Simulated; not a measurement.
**Cohesive energy of cubic ReO₃ at several levels of theory**

No measured value is used here.

```
level (code)           value (eV/atom)  cell (Å³/atom)
---------------------  ---------------  --------------
LDA                      7.27           12.91
PBE                      5.97           13.45
PBEsol                   6.48           13.15
r²SCAN                   5.78           13.14
PBE0                     5.26           12.95
Hartree–Fock             1.71           12.53
```

Free atoms are spin-polarised, in the lowest state found; at levels without +SOC their spin–orbit coupling is left out.  Density-functional levels without +SOC have no spin–orbit coupling, which shifts binding energies of heavy elements. PBE0, Hartree–Fock: the run has no spin polarisation, so it can have missed a magnetic state. PBE0, Hartree–Fock: the free atom's electronic state is in doubt. Each level is taken at its own relaxed cell. Cutoffs and k meshes differ between the levels. The program's density-functional and Hartree–Fock values are scalar-relativistic unless marked +SOC, with PAW data made under PBE.

The program is a quantum-chemistry and plane-wave code.
